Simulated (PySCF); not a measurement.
## The electron affinity along the halogens

All values are computed (PySCF 2.14, energy differences of UHF-based or UKS calculations, no spin-orbit coupling). Values in eV. The last column holds reference values (measured affinities from photodetachment; the arrow runs from anion to atom). Unmarked ones compare directly (S terms, centres of terms, or small fine structure); those marked * lie between the lowest fine-structure levels and include a spin-orbit shift.

```
                               element                 configurations    PBE   PBE0  r2SCAN  MP2 (valence)  SCS-MP2 (valence)  CCSD(T) (valence)  reference
     F (aug-cc-pVDZ, non-relativistic)            [Ne] → [He] 2s2 2p5  3.684  3.292   3.362          3.544              3.362              3.226      3.401
Cl (aug-cc-pV(D+d)Z, non-relativistic)            [Ar] → [Ne] 3s2 3p5  3.699  3.628   3.683          3.558              3.461              3.421    3.613 *
Br (aug-cc-pVDZ-PP with ECP10MDF, ECP)       [Kr] → [Ar] 3d10 4s2 4p5  3.486  3.450   3.514          3.339              3.261              3.263    3.364 *
 I (aug-cc-pVDZ-PP with ECP28MDF, ECP)       [Xe] → [Kr] 4d10 5s2 5p5  3.299  3.300   3.331          3.144              3.081              3.093    3.059 *
At (aug-cc-pVDZ-PP with ECP60MDF, ECP)  [Rn] → [Xe] 4f14 5d10 6s2 6p5  3.132  3.118   3.132          2.930              2.877              2.916    2.416 *
```

The highest occupied level of the anion is positive for F⁻ at PBE, r2SCAN; Cl⁻ at PBE, r2SCAN; Br⁻ at PBE, so there the basis helps to hold the electron.

"Valence" correlates the outer s and p shells and, in groups 3 to 12 and the f block, the outer d or f shell, open or full, or the next shell where the ion has no valence electron left; the wider scheme adds the next inner shell.
